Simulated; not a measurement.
**Nudged elastic band run: BClFH$_{3}$**

Input:

```yaml
crystal:
  periodic: [false, false, false]
  atoms:
    - { symbol: B, position_ang: [-0.11878, -0.683553, 0.162928] }
    - { symbol: Cl, position_ang: [0.042595, -1.542472, 1.687575] }
    - { symbol: F, position_ang: [0.838896, 0.140132, -0.21235] }
    - { symbol: H, position_ang: [-1.077118, -0.840914, -0.520649] }
    - { symbol: H, position_ang: [0.420794, 2.499652, 0.670302] }
    - { symbol: H, position_ang: [0.132512, 3.097354, 1.003493] }
basis:
  gaussian: { orbitals: "6-31G*" }
hamiltonian:
  xc: b3lyp
  dispersion: d4
neb:
  order_check: false
  images: 5
  f_tol: 0.05
  max_iterations: 60
  final_atoms:
    - { symbol: B, position_ang: [-0.00532299, 0.19945579, -0.55743407] }
    - { symbol: Cl, position_ang: [-0.00743078, 0.32888254, 2.54247976] }
    - { symbol: F, position_ang: [1.19285489, -0.34061334, -0.72312115] }
    - { symbol: H, position_ang: [-0.95441996, -0.52628115, -0.53171968] }
    - { symbol: H, position_ang: [-0.07711589, 1.39354489, -0.50146702] }
    - { symbol: H, position_ang: [0.09033373, 1.61521027, 2.56256116] }
  initial_path:
    images:
      - { positions_ang: [[-0.11878, -0.683553, 0.162928], [0.042595, -1.542472, 1.687575], [0.838896, 0.140132, -0.21235], [-1.077118, -0.840914, -0.520649], [0.420794, 2.499652, 0.670302], [0.132512, 3.097354, 1.003493]] }
      - { positions_ang: [[-0.07290493, -0.45840759, 0.11083581], [0.0599537, -1.02086699, 1.86343006], [0.93764824, 0.11719631, -0.372641], [-1.06085544, -0.59265413, -0.53096207], [0.27770037, 2.13695291, 0.59957834], [0.09735705, 2.48797848, 1.12105786]] }
      - { positions_ang: [[-0.02702985, -0.23326218, 0.05874362], [0.07731241, -0.49926198, 2.03928513], [1.03640048, 0.09426062, -0.53293199], [-1.04459289, -0.34439426, -0.54127515], [0.13460675, 1.77425383, 0.52885467], [0.06220211, 1.87860296, 1.23862272]] }
      - { positions_ang: [[0.01884522, -0.00811676, 0.00665143], [0.09467111, 0.02234303, 2.21514019], [1.13515272, 0.07132494, -0.69322299], [-1.02833033, -0.09613439, -0.55158822], [-0.00848688, 1.41155474, 0.45813101], [0.02704716, 1.26922745, 1.35618758]] }
      - { positions_ang: [[0.01078915, 0.06107409, -0.18137707], [0.06063715, 0.12452286, 2.32425338], [1.15438678, -0.06598782, -0.70318904], [-1.00369354, -0.23951664, -0.54496537], [-0.03136322, 1.40555146, 0.138265], [0.04814268, 1.38455505, 1.75831211]] }
      - { positions_ang: [[0.00273308, 0.13026494, -0.36940557], [0.02660319, 0.2267027, 2.43336657], [1.17362083, -0.20330058, -0.7131551], [-0.97905675, -0.38289889, -0.53834252], [-0.05423956, 1.39954817, -0.18160101], [0.06923821, 1.49988266, 2.16043663]] }
      - { positions_ang: [[-0.00532299, 0.19945579, -0.55743407], [-0.00743078, 0.32888254, 2.54247976], [1.19285489, -0.34061334, -0.72312115], [-0.95441996, -0.52628115, -0.53171968], [-0.07711589, 1.39354489, -0.50146702], [0.09033373, 1.61521027, 2.56256116]] }
```

Run as:

```bash
$ dft run input.yaml --threads 1 --pin off --max-ram 2048MiB --backend cpu --events-out ev --progress --plain --runs-dir out
```

Output, in part (warnings, iteration lines, the closing report on the highest movable image, with atoms numbered from 0):

```
NEB end point (image 0): max|allowed force component| = 4.351e-3 eV/Å (the criterion of neb.relax_end_points is 1.000e-2)
NEB end point (image 6): max|allowed force component| = 3.921e-3 eV/Å (the criterion of neb.relax_end_points is 1.000e-2)
NEB iter   1: max|band force component| = 6.073e0 eV/Å  barrier→ = 3.0113 eV  barrier← = 2.0835 eV  Δτ_max = 0.1961 Å  (160 SCF iters)
NEB iter   2: max|band force component| = 2.495e0 eV/Å  barrier→ = 1.8558 eV  barrier← = 0.9280 eV  Δτ_max = 0.2000 Å  (144 SCF iters)
NEB iter   3: max|band force component| = 2.969e0 eV/Å  barrier→ = 1.7411 eV  barrier← = 0.8133 eV  Δτ_max = 0.1012 Å  (146 SCF iters)
NEB iter   4: max|band force component| = 4.063e0 eV/Å  barrier→ = 1.8110 eV  barrier← = 0.8832 eV  Δτ_max = 0.0502 Å  (133 SCF iters)
NEB iter   5: max|band force component| = 3.164e0 eV/Å  barrier→ = 1.4689 eV  barrier← = 0.5411 eV  Δτ_max = 0.0505 Å  (124 SCF iters)
NEB iter   6: max|band force component| = 2.108e0 eV/Å  barrier→ = 1.4737 eV  barrier← = 0.5459 eV  Δτ_max = 0.1007 Å  (122 SCF iters)
NEB iter   7: max|band force component| = 1.067e0 eV/Å  barrier→ = 1.5865 eV  barrier← = 0.6587 eV  Δτ_max = 0.1043 Å  (123 SCF iters)
NEB iter   8: max|band force component| = 7.889e-1 eV/Å  barrier→ = 1.6697 eV  barrier← = 0.7419 eV  Δτ_max = 0.1976 Å  (127 SCF iters)
NEB iter   9: max|band force component| = 1.594e0 eV/Å  barrier→ = 1.8165 eV  barrier← = 0.8887 eV  Δτ_max = 0.0985 Å  (129 SCF iters)
NEB iter  10: max|band force component| = 8.029e-1 eV/Å  barrier→ = 1.8031 eV  barrier← = 0.8753 eV  Δτ_max = 0.1002 Å  (122 SCF iters)
NEB iter  11: max|band force component| = 5.658e-1 eV/Å  barrier→ = 1.7583 eV  barrier← = 0.8305 eV  CI = image 4  Δτ_max = 0.1010 Å  (129 SCF iters)
NEB iter  12: max|band force component| = 6.103e0 eV/Å  barrier→ = 1.8016 eV  barrier← = 0.8738 eV  CI = image 4  Δτ_max = 0.0499 Å  (130 SCF iters)
NEB iter  13: max|band force component| = 1.497e0 eV/Å  barrier→ = 1.8097 eV  barrier← = 0.8819 eV  CI = image 4  Δτ_max = 0.0999 Å  (124 SCF iters)
NEB iter  14: max|band force component| = 6.187e-1 eV/Å  barrier→ = 1.8013 eV  barrier← = 0.8735 eV  CI = image 4  Δτ_max = 0.0993 Å  (122 SCF iters)
NEB iter  15: max|band force component| = 5.412e-1 eV/Å  barrier→ = 1.7982 eV  barrier← = 0.8704 eV  CI = image 4  Δτ_max = 0.0784 Å  (121 SCF iters)
NEB iter  16: max|band force component| = 1.804e0 eV/Å  barrier→ = 1.7974 eV  barrier← = 0.8696 eV  CI = image 4  Δτ_max = 0.0393 Å  (116 SCF iters)
NEB iter  17: max|band force component| = 4.637e-1 eV/Å  barrier→ = 1.7970 eV  barrier← = 0.8691 eV  CI = image 4  Δτ_max = 0.0430 Å  (116 SCF iters)
NEB iter  18: max|band force component| = 1.535e-1 eV/Å  barrier→ = 1.7969 eV  barrier← = 0.8690 eV  CI = image 4  Δτ_max = 0.0801 Å  (118 SCF iters)
NEB iter  19: max|band force component| = 1.792e0 eV/Å  barrier→ = 1.7968 eV  barrier← = 0.8690 eV  CI = image 4  Δτ_max = 0.0394 Å  (116 SCF iters)
NEB iter  20: max|band force component| = 4.188e-1 eV/Å  barrier→ = 1.7968 eV  barrier← = 0.8690 eV  CI = image 4  Δτ_max = 0.0767 Å  (107 SCF iters)
NEB iter  21: max|band force component| = 7.323e-1 eV/Å  barrier→ = 1.7968 eV  barrier← = 0.8690 eV  CI = image 4  Δτ_max = 0.0395 Å  (113 SCF iters)
NEB iter  22: max|band force component| = 1.192e0 eV/Å  barrier→ = 1.7968 eV  barrier← = 0.8690 eV  CI = image 4  Δτ_max = 0.0196 Å  (106 SCF iters)
NEB iter  23: max|band force component| = 4.211e-1 eV/Å  barrier→ = 1.7968 eV  barrier← = 0.8690 eV  CI = image 4  Δτ_max = 0.0322 Å  (105 SCF iters)
NEB iter  24: max|band force component| = 4.859e-2 eV/Å  barrier→ = 1.7968 eV  barrier← = 0.8690 eV  CI = image 4  Δτ_max = 0.0000 Å  (226 SCF iters)
Total energy: -15964.80107605 eV, -586.6956182141 hartree
Atom 0 at     0.021559     0.256015     0.021089 Å, force    -0.000692     0.000094    -0.000326 eV/Å
Atom 1 at     0.087084    -0.002011     2.188873 Å, force    -0.000151     0.000383    -0.000145 eV/Å
Atom 2 at     1.191771    -0.100533    -0.489885 Å, force     0.000346     0.000285     0.000004 eV/Å
Atom 3 at    -1.023709    -0.204289    -0.292761 Å, force     0.000024    -0.000046     0.000199 eV/Å
Atom 4 at    -0.067192     1.542278     0.194681 Å, force     0.000278    -0.000424     0.000271 eV/Å
Atom 5 at     0.029386     1.178739     1.169303 Å, force     0.000195    -0.000293    -0.000003 eV/Å
Dipole moment:    -0.140578     0.305312    -0.160233 e Å
```

The run converged. Neighbouring images differ by up to 1.3 eV, so the band resolves the path poorly. A vibrational analysis at the climbing image gives one clearly imaginary mode, 989i cm⁻¹: a first-order saddle point. The orbitals stay closed-shell, which can raise the energy where a bond breaks towards radicals; this wasn't checked here.

Final band (atoms are numbered from 1 in the order of the input):

```csv
image,path coordinate (Å),energy (kJ/mol),B1–Cl2 (Å),H5–H6 (Å),B1–H5 (Å)
0,0.00,0.0,1.76,0.74,3.27
1,0.85,1.0,1.76,0.74,2.99
2,1.70,4.1,1.76,0.74,2.71
3,2.54,46.9,1.81,0.75,1.99
4,3.39,173.4,2.18,1.04,1.30
5,4.36,97.0,2.95,1.96,1.20
6,5.33,89.5,3.10,3.08,1.20
```

The run took 2.4 min on 1 thread of Arm Neoverse V2 (shared host), peak memory 0.1 GiB.
